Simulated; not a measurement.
# Si2 (triplet): inputs that go wrong at distance Si1–Si2 = 2.735 Å

2 inputs are run for Si2 (triplet) as typed; the log has to tell whether the result can be used and what must change.

Method: the settings change from run to run; program: unnamed code, Gaussian basis.

24 further runs of the same task are left out: 1 for a mislabelled method, 20 that didn't finish, 3 set aside as unsound or not needed.

## 1. The system

The geometry derives from a PBE0/def2-TZVP stationary point (not a proven minimum). One bond is set to the value named and the two fragments are kept rigid.

2 atoms, charge 0, spin multiplicity 3.

Atoms are counted from 1 here; the program's logs count them from 0.

No contacts short enough for the rule that draws bonds.

## 2. Attempt 1

in.yaml

```yaml
crystal:
  periodic: [false, false, false]
  atoms:
    - {symbol: Si, position_ang: [0.000000, 0.000000, 0.000000]}
    - {symbol: Si, position_ang: [0.000000, 0.000000, 2.735000]}
basis:
  gaussian: {orbitals: cc-pVDZ}
magnetization: {spin_polarized: false, initial_magnetization: 2}
hamiltonian: {xc: {name: r2SCAN}}
correlation: {method: ccsd_t, electrons: valence}
multiplicity: 3
```

On the command line:

```bash
$ dft run in.yaml --threads 1 --pin off --events-out ev --progress --plain --max-ram 2393MiB
```

Standard output:

```text
Error: YAML parse error: error: line 11 column 1: unknown field `multiplicity`, expected one of crystal, accuracy, basis, kpoints, hamiltonian, magnetization, projection, total_charge, correlation, batch, efield, external_charges, scf, relax, neb, saddle, md, ramp, phonons, dielectric, real_time, elastic, magnetic_configurations, gw, evaluate, workflow, output, checkpoint, execution
  --> <input>:11:1
   |
 9 | hamiltonian: {xc: {name: r2SCAN}}
10 | correlation: {method: ccsd_t, electrons: valence}
11 | multiplicity: 3
   | ^ unknown field `multiplicity`, expected one of crystal, accuracy, basis, kpoints, hamiltonian, magnetization, projection, total_charge, correlation, batch, efield, external_charges, scf, relax, neb, saddle, md, ramp, phonons, dielectric, real_time, elastic, magnetic_configurations, gw, evaluate, workflow, output, checkpoint, execution
```

It took 0.03 s on 1 thread of Arm Neoverse V1, shared host.

Diagnosis: The run was refused. The input holds a key that the program doesn't read here. Fix: remove it or spell it as the reference does.

## 3. Attempt 2

in.yaml

```yaml
crystal:
  periodic: [false, false, false]
  atoms:
    - {symbol: Si, position_ang: [0.000000, 0.000000, 0.000000]}
    - {symbol: Si, position_ang: [0.000000, 0.000000, 2.735000]}
basis:
  gaussian: {orbitals: cc-pVDZ}
magnetization: {spin_polarized: false, initial_magnetization: 2}
correlation: {active_space: {window: {electrons: 4, orbitals: 4}, states: [{multiplicity: 3, weights: [1, 1]}], root: 5}}
```

The command is unchanged.

Standard output:

```text
Error: the active space averages no state 5, counted from zero
```

It took 0.03 s on 1 thread of Arm Neoverse V1, shared host.

What is wrong: The run was refused. The root asked for lies beyond the states averaged. To mend it, average more states or name a lower root.

## 4. How the runs ended

```csv
attempt,level,ended,cause,time
1,CCSD(T)/cc-pVDZ,refused,the input holds a key that the program doesn't read here,0.03 s
2,"CASSCF(4,4)/cc-pVDZ",refused,the root asked for lies beyond the states averaged,0.03 s
```

2 refused.
